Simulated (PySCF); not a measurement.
CHOS, charge +1, singlet, geometry from GFN2-xTB.

Here is a job for PySCF.
```python
from pyscf import gto, scf, mp

mol = gto.Mole()
mol.atom = '''
    O    -0.341805    0.101021   -1.687045
    C    -0.131217    0.040980   -0.583260
    S     0.275850   -0.094739    0.974709
    H    -0.891865    0.461767    1.400571
'''
mol.basis = 'sto-3g'
mol.charge = 1
mol.spin = 0
mol.verbose = 4
mol.build()

mf = scf.UHF(mol)
mf.kernel()

pt = mp.MP2(mf)
pt.kernel()
print('E(MP2) = %.10f' % pt.e_tot)
mf.analyze()
```

Task: What nuclear repulsion energy does MP2/STO-3G in PySCF give?

Result: 87.7584 Eh

Task: Predict the MP2 correlation energy from MP2/STO-3G.

Result: -0.1815 Eh

Task: What is the computed number of basis functions (MP2/STO-3G)?

Result: 20

Task: What SCF-reference HOMO-LUMO gap does MP2/STO-3G give?

Result: 15.09 eV
